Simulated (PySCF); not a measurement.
Gas-phase reaction: AlH(CH₃)₂ + C₂H₅OH + 6 CH ⇌ Al(CH₃)₂OH + 2 C₄H₆ (butadiene)

Energies from PySCF, thermal terms from the rigid-rotor harmonic-oscillator model, ideal gas at 1 bar. † marks an energy on the PBE0/def2-TZVP geometry and frequencies; other levels use their own. Open shells (unrestricted): CH (multiplicity 2); the rest are closed-shell singlets. Spin-orbit splitting is ignored; it lowers the true energy and changes the entropy of CH. AlH(CH₃)₂, Al(CH₃)₂OH: computed as isolated molecules; such fragments, hydroxides, amides, oligomers or adducts are transient or little studied in the gas. Warning, spin contamination: CH (M06-2X/def2-TZVP†, PBE0/def2-QZVP†, PBE0/def2-TZVP, ωB97X-V/def2-TZVP†).

ωB97X-V/def2-TZVP† gives ΔH°(298 K) = -3465 kJ.

Question: What do M06-2X/def2-TZVP†, PBE0/def2-TZVP, PBE0/def2-QZVP† give?

Answer: M06-2X/def2-TZVP†: -3518 kJ; PBE0/def2-TZVP: -3557 kJ; PBE0/def2-QZVP†: -3557 kJ. For scale, ΔH°(298 K) is -3465 kJ at this level, -3486 kJ at ωB97M-V/def2-TZVP†, and runs from -4091 to -3433 kJ over the 13 levels computed.
